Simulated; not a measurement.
input.yaml

```yaml
crystal:
  periodic: [false, false, false]
  atoms:
    - { symbol: C, position_ang: [2.0967, -0.3744, 0.8349] }
    - { symbol: C, position_ang: [0.9031, -0.6566, 0.6442] }
    - { symbol: S, position_ang: [-0.7325, -1.1164, 0.3851] }
    - { symbol: C, position_ang: [-1.1779, 0.3156, -0.5717] }
    - { symbol: H, position_ang: [1.1327, 0.40894, 0.64595] }
    - { symbol: H, position_ang: [-1.1465, 1.2433, 0.0085] }
    - { symbol: H, position_ang: [-0.6472, 0.3917, -1.4888] }
    - { symbol: H, position_ang: [-2.2677, 0.1943, -0.8349] }
magnetization:
  spin_polarized: true
basis:
  gaussian: { orbitals: def2-mTZVP }
hamiltonian:
  xc: pbe0
relax:
  f_tol: 0.02
  max_steps: 50
```

Launched with:

```bash
$ dft run input.yaml --threads 2 --pin off --max-ram 3072MiB --backend cpu --events-out ev --progress --plain --runs-dir out
```

Hardware: 2 threads of Intel(R) Xeon(R) Platinum 8488C (Sapphire Rapids) (shared host).

Problem. Roughly how long does this run take, and how much memory?

Solution. 34 s, with a peak of 0.24 GiB, for 18 ionic steps.
